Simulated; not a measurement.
Input (RI-MP2/aug-cc-pV(Q+d)Z):
A basis named .json is the Basis Set Exchange file of that set.

Input:
```yaml
crystal:
  periodic: [false, false, false]
  atoms:
    - {symbol: Al, position_ang: [-0.00000000, 0.00000000, -0.00000000]}
    - {symbol: Cl, position_ang: [-0.00589674, 2.07624780, 0.02827792]}
    - {symbol: Cl, position_ang: [1.80113704, -1.03281539, -0.02893206]}
    - {symbol: Cl, position_ang: [-1.79524030, -1.04343241, 0.00065414]}
basis:
  gaussian:
    orbitals: aug-cc-pV_Q+d_Z.json
    fitting: {mean_field: def2-universal-jkfit, correlation: aug-cc-pVQZ-RIFIT.json}
total_charge: -1
magnetization: {spin_polarized: true, initial_magnetization: 1}
correlation: {method: mp2, electrons: outside_noble_gas}
```

Output:

```
Functional definition: HF
integrals: 0.69 GiB planned
512 factors; integrals over basis functions are off by at most 1.5e0 eV
mean field: 1.57 GiB planned
mean field evaluation 1: about -44100.0731 eV, gradient 1.5e1 eV
mean field evaluation 2: about -44101.4511 eV, gradient 8.1e0 eV
mean field evaluation 4: about -44101.7318 eV, gradient 3.8e-1 eV
mean field evaluation 8: about -44101.7345 eV, gradient 1.7e-2 eV
mean field evaluation 16: about -44101.7345 eV, gradient 4.2e-5 eV
mean field evaluation 32: about -44100.0731 eV, gradient 1.5e1 eV
mean field evaluation 64: about -44101.8437 eV, gradient 1.5e-3 eV
mean field evaluation 96: about -44102.0276 eV, gradient 2.4e-1 eV
mean field evaluation 128: about -44101.9734 eV, gradient 2.1e0 eV
mean field evaluation 160: about -44101.7344 eV, gradient 1.4e-4 eV
mean field evaluation 192: about -44102.0388 eV, gradient 2.2e-6 eV
mean field -44102.03880110 eV, -1620.7200325050 hartree, gradient 2.2e-6 eV, S^2 0.751790; 21 other end points of the search recorded, 0 dependent functions left out
20 core orbitals not correlated
776 factors; their error is unknown
reference -44102.03880110 eV, -1620.7200325050 hartree; 13, 12 occupied and 323, 324 virtual orbitals, 776 factors
second order -19.48655740 eV of doubles, -0.00000000 eV of singles
Total energy: -44121.52535851 eV, -1621.4361502812 hartree
```
